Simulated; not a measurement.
# SiHO (quartet): trial inputs and their diagnosis at angle O2–Si1–H3 = 154.7°

3 inputs are run for SiHO (quartet) as typed; the log has to tell whether the result can be used and what must change.

Method: the settings change from run to run; program: unnamed code, Gaussian basis.

25 further runs of the same task are left out: 10 for a known fault of the program, 1 for a mislabelled method, 10 that didn't finish, 4 set aside as unsound or not needed.

## Step 1: What is computed

The geometry derives from a PBE0/def2-TZVP stationary point (not a proven minimum). One angle is set to the value named; bond lengths are kept.

3 atoms, charge 0, spin multiplicity 4.

Atoms are counted from 1 here; the program's logs count them from 0.

Bond lengths: Si1–O2 1.728 Å, Si1–H3 1.496 Å. Angles: O2–Si1–H3 154.7°.

## Step 2: Input 1

The input, in.yaml:

```yaml
crystal:
  periodic: [false, false, false]
  atoms:
    - {symbol: Si, position_ang: [0.000000, 0.121685, 0.570347]}
    - {symbol: O, position_ang: [0.000000, -0.280268, -1.110635]}
    - {symbol: H, position_ang: [0.000000, 1.058134, 1.737226]}
basis:
  gaussian: {orbitals: 6-31G}
magnetization: {spin_polarized: false, initial_magnetization: 3}
correlation: {method: fic_mrcisd_q, electrons: outside_noble_gas, active_space: {window: {electrons: 5, orbitals: 5}, places: [1, 2]}}
accuracy: high
```

Run with:

```
> dft run in.yaml --threads 1 --pin off --events-out ev --progress --plain --max-ram 2393MiB
```

Log:

```text
Error: invalid value for `correlation.active_space`: name one of window, places and ras
```

Run time: 0.03 s. Hardware: 1 thread of Arm Neoverse V2, shared host.

Diagnosis: The run was refused. The active space is defined twice. Cure: keep one definition.

## Step 3: Input 2

The input, in.yaml:

```yaml
crystal:
  periodic: [false, false, false]
  atoms:
    - {symbol: Si, position_ang: [0.000000, 0.121685, 0.570347]}
    - {symbol: O, position_ang: [0.000000, -0.280268, -1.110635]}
    - {symbol: H, position_ang: [0.000000, 1.058134, 1.737226]}
basis:
  gaussian: {orbitals: STO-3G}
magnetization: {spin_polarized: true, initial_magnetization: 4}
hamiltonian: {pseudopotentials: {relativity: none}}
correlation: {method: ccsdt, electrons: valence}
```

Launched as before.

Log:

```text
Error: a molecule whose nuclei and cores have a total charge of 23 cannot have a net charge of 0 together with 4 unpaired electrons
```

It took 0.03 s on 1 thread of Arm Neoverse V2, shared host.

**Diagnosis.** The run was refused. The number of unpaired electrons doesn't fit the electron count. Fix: make charge and initial_magnetization agree.

## Step 4: Input 3

The input, in.yaml:

```yaml
crystal:
  periodic: [false, false, false]
  atoms:
    - {symbol: Si, position_ang: [0.000000, 0.121685, 0.570347]}
    - {symbol: O, position_ang: [0.000000, -0.280268, -1.110635]}
    - {symbol: H, position_ang: [0.000000, 1.058134, 1.737226]}
basis:
  gaussian: {orbitals: cc-pVDZ}
magnetization: {spin_polarized: false, initial_magnetization: 3}
correlation: {method: fic_mrcisd_q, electrons: outside_noble_gas, active_space: {window: {electrons: 5, orbitals: 5}, places: [1, 2]}}
```

Same command.

Log:

```text
Error: invalid value for `correlation.active_space`: name one of window, places and ras
```

Run time: 0.03 s. Hardware: 1 thread of Arm Neoverse V2, shared host.

**Diagnosis.** The run was refused. The active space is defined twice. To mend it, keep one definition.

## Step 5: Summary

```csv
input,level,ended,cause,time
1,"MRCISD+Q(5,5)/6-31G",refused,the active space is defined twice,0.03 s
2,CCSDT on UHF/STO-3G,refused,the number of unpaired electrons doesn't fit the electron count,0.03 s
3,"MRCISD+Q(5,5)/cc-pVDZ",refused,the active space is defined twice,0.03 s
```

3 refused.
